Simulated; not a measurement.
**Sn2 substitution**

Start structure (CH2ClF2 (charge -1), closed shell), relaxed at PBE0-D4/def2-TZVPD:

```xyz
6
angstrom
Cl 0.0255 -1.8151 0.5964
C 0.0557 -0.2329 -0.2811
F -0.9360 -0.2699 -1.2357
F -0.0831 1.9034 1.2757
H 1.0117 -0.2316 -0.8095
H -0.0739 0.6460 0.4542
```

The step: [CH₂ClF ([F][CH2][Cl]) + F]⁻ → [CH₂F₂ ([F][CH2][F]) + Cl]⁻; bonds formed: C2–F4; bonds broken: Cl1–C2. Computed with an electronic-structure code (basis: def2-TZVPPD and def2-QZVPPD); correlated methods freeze the cores. Extrapolation: Hartree–Fock as exp(−7.88 √X), correlation as X^−2.97. Energies below are by CCSD(T) at an estimated basis limit (MP2 extrapolated from triple and quadruple zeta, plus CCSD(T) − MP2 in triple zeta).

(1) What are the electronic barrier and the energy of the step, from the start structure to the end structure? (To be estimated.)

T1 diagnostic: at most 0.018.

## Answers

(1) The calculation gives: Barrier 34.3 kJ/mol; step energy -124.5 kJ/mol (downhill); reverse barrier, their difference, 158.8 kJ/mol. Barrier and step energy count from the start structure, the reverse barrier from the end structure.

The saddle point: One imaginary mode of 357i cm⁻¹.
| pair | start (Å) | saddle (Å) | end (Å) |
| --- | --- | --- | --- |
| C2–F4 | 2.65 | 2.09 | 1.37 |
| Cl1–C2 | 1.81 | 2.09 | 3.39 |

Zero-point energy (harmonic, PBE0-D4): ZPE is 79.6 kJ/mol at the start and 81.3 kJ/mol at the saddle, so the barrier goes from 34.3 to 36.0 kJ/mol.

First-order rate constant out of the start structure at 898 K by transition-state theory, with harmonic vibrational free energies alone and no tunnelling: ΔA‡ = 45.2 kJ/mol, so k = (kB T/h) exp(−ΔA‡/kB T) ≈ 10^11 s⁻¹ (an order of magnitude at best: rotation, the number of equivalent paths and anharmonicity are left out).

Labels in which every atom is bracketed show which atoms are joined, not bond orders.

For scale, one of the runs: CCSD(T)/def2-TZVPPD, 202 basis functions, launched by `dft run in.yaml --threads 4 --pin off --events-out ev --progress --plain --max-ram 9574MiB`. The run took 42 s on 4 CPU threads of a Oxide Virtual Turin-like (shared host), with 2.7 GiB of host memory at its peak.
